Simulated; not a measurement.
Input file:

```yaml
crystal:
  periodic: [false, false, false]
  atoms:
    - {symbol: N, position_ang: [0.000000, 0.000000, -0.536100]}
    - {symbol: Mg, position_ang: [0.000000, 0.000000, -2.417800]}
    - {symbol: H, position_ang: [0.000000, 0.000000, 2.953900]}
basis:
  gaussian: {orbitals: def2-SVPD}
magnetization: {spin_polarized: false, initial_magnetization: 2}
correlation: {method: bccd, electrons: outside_noble_gas}
scf: {omitted_lower_state_checks: [cluster_reference]}
```

```sh
$ dft run in.yaml --threads 1 --pin off --events-out ev --progress --plain --max-ram 2393MiB
```

Log:

```
these checks for a lower state are left out or cut short: cluster_reference
428 factors; integrals over basis functions are off by at most 6.2e-4 eV
mean field evaluation 1: about -6914.7117 eV, gradient 3.1e1 eV
mean field evaluation 2: about -6914.7553 eV, gradient 3.1e1 eV
mean field evaluation 4: about -6915.9425 eV, gradient 2.2e1 eV
mean field evaluation 8: about -6918.4641 eV, gradient 2.5e0 eV
mean field evaluation 16: about -6918.5947 eV, gradient 1.9e-1 eV
mean field evaluation 32: about -6916.0005 eV, gradient 7.8e-3 eV
mean field evaluation 64: about -6918.7087 eV, gradient 5.4e-6 eV
mean field evaluation 96: about -6908.6464 eV, gradient 1.9e1 eV
mean field evaluation 128: about -6917.5510 eV, gradient 9.2e-1 eV
mean field evaluation 160: about -6917.0741 eV, gradient 3.5e0 eV
...
mean field -6918.70871557 eV, -254.2578556281 hartree, gradient 5.4e-6 eV, S^2 2.000000; 14 other end points of the search recorded, 0 dependent functions left out
6 core orbitals not correlated: weight in the atoms' cores, before any rotation towards them, 1.000 or more for the frozen orbitals, at most 0.000 for the correlated occupied ones
reference -6918.70871557 eV, -254.2578556281 hartree; 5, 3 occupied and 38, 40 virtual orbitals, 428 factors
second order -3.63370145 eV of doubles, -0.00461360 eV of singles
...
cycle  15  -4.41796097 eV  change    1.1e-5 eV  update   1.5e-4
cycle  16  -4.41797185 eV  change   -1.1e-5 eV  update   9.9e-5
cycle  17  -4.41803491 eV  change   -6.3e-5 eV  update   6.4e-5
cycle  18  -4.41804463 eV  change   -9.7e-6 eV  update   3.5e-5
cycle  19  -4.41804087 eV  change    3.8e-6 eV  update   1.9e-5
cycle  20  -4.41802031 eV  change    2.1e-5 eV  update   1.2e-5
cycle  21  -4.41799888 eV  change    2.1e-5 eV  update   7.4e-6
cycle  22  -4.41798792 eV  change    1.1e-5 eV  update   4.5e-6
cycle  23  -4.41797952 eV  change    8.4e-6 eV  update   2.7e-6
cycle  24  -4.41797719 eV  change    2.3e-6 eV  update   1.3e-6
WARN: in the space of 9 natural orbitals, full CI finds another state of this spin 1.447 eV below this run's state, or below the method's energy where it doesn't find this run's state
Total energy: -6923.12669277 eV, -254.4202132954 hartree
Checks for a lower state left out: cluster_reference
```

The program found a lower state of this spin, so this energy isn't the lowest state's.

Ran on 1 thread of Arm Neoverse V1, shared host: 3.5 s wall, 0.18 GiB peak host memory.
